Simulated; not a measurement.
Born–Oppenheimer molecular dynamics of CH$_{5}$Al (7 atoms, charge 0, multiplicity 1). It starts from a rough guess of a transition structure, not a stationary point.

All numbers below come from UKS BHLYP-D4/def2-SVP.

```
ensemble                      : NVE (velocity Verlet)
time step                     : 0.5 fs
steps asked                   : 150
starting velocities drawn for : 300 K
seed                          : 866661
```

First frame:

```xyz
7
Properties=species:S:1:pos:R:3
Al 0.112 0.317 1.657
C 0.195 -0.262 -0.567
H 0.799 0.907 -0.131
H -1.359 0.703 1.093
H 0.931 -0.695 -1.240
H 0.040 -0.935 0.288
H -0.719 -0.035 -1.100
```

Q: What does the run give?

A: All steps were run.

```json
{"steps done": "150", "time covered": "75 fs", "mean temperature over the second half": "1928 K", "spread of the potential energy over the second half": "33.2 meV per atom", "mean potential energy of the second half above the start": "-150.8 meV per atom"}
```

The conserved energy stayed within 2.2 meV per atom of its start (net change -0.72 meV per atom), so the integration is sound. The kinetic energy rose, since the run started high on the potential surface and went downhill. It ends in pieces (AlH + CH4), so much of that is their flight and rotation, not heat. A run of 0.075 ps of so small a system gives no equilibrium averages. The orbitals were unrestricted but ended closed-shell.

Q: What happens to the structure?

A: The planned step would form C2–H3 and break Al1–C2, Al1–H3. These pairs go: C2–H3 1.39 → 1.00 Å, Al1–C2 2.30 → 4.75 Å, Al1–H3 2.00 → 4.31 Å. In the last frame they stand as after the step (other bonds may differ from the relaxed reactants and products). Also parted: Al1–H6 1.86 → 4.43 Å. It ends as AlH + CH4. Pairs count as bonded within 1.25 times the sum of covalent radii (0.12 Å more for H–H). This is one draw of velocities; another would differ in detail.

Q: How do temperature and energy run in time?

A: 
```
time (fs)  T (K)  potential energy less start (eV)  conserved less start (meV/atom)
        0    300                             0.000                             0.00
      6.5    733                            -0.283                            -0.42
       13   1036                            -0.476                             0.01
     19.5   2036                            -1.134                            -1.66
       26   2108                            -1.173                            -0.60
     32.5   2032                            -1.123                            -0.46
       39   2302                            -1.306                            -1.80
     45.5   1585                            -0.831                            -0.10
       52   1529                            -0.789                             0.74
     58.5   1525                            -0.790                             0.15
       65   2367                            -1.346                            -1.38
     71.5   2391                            -1.362                            -1.48
```

The run took 4.5 min on 1 thread of Arm Neoverse V2, on a shared host, peak memory 0.12 GiB.
